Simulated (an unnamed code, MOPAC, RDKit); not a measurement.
Species: C4H6, charge 0, multiplicity 1. SMILES: C1[C@H]2C[C@@H]12

Atoms: C1, C2, C3, C4, H5, H6, H7, H8, H9, H10. Bonds: C1-C3, C1-C4, C1-H5, C1-H6, C2-C3, C2-C4, C2-H7, C2-H8, C3-C4, C3-H9, C4-H10.

Bond lengths (Å) and angles (degrees) optimised at UFF with RDKit; AM1 with MOPAC; MNDO with MOPAC; HF/3-21G with the unnamed code, each started from the B3LYP-D3(BJ)/def2-TZVP structure (unnamed code) of the last column. A row stands for all coordinates that are equal there; 10 of 13 kinds are shown. No wavenumbers were computed at UFF, MNDO, so these may be saddle points.

```csv
coordinate,UFF,AM1,MNDO,HF/3-21G,B3LYP-D3(BJ)/def2-TZVP
C1-C3,1.512,1.510,1.527,1.513,1.495
C1-H5,1.110,1.104,1.097,1.076,1.089
C1-H6,1.111,1.105,1.098,1.074,1.085
C3-C4,1.537,1.495,1.536,1.484,1.485
C3-H9,1.113,1.079,1.074,1.061,1.076
C3-C1-C4,61.1,59.4,60.4,58.7,59.6
C1-C3-C2,111.8,98.9,98.6,96.8,98.7
C1-C3-C4,59.5,60.3,59.8,60.6,60.2
C3-C1-H5,113.9,120.3,121.5,119.0,119.2
C3-C1-H6,114.8,117.5,117.7,116.7,116.9
```

Mean signed difference of all 11 bond lengths from B3LYP-D3(BJ)/def2-TZVP: UFF 0.026 Å, AM1 0.013 Å, MNDO 0.020 Å, HF/3-21G -0.001 Å.
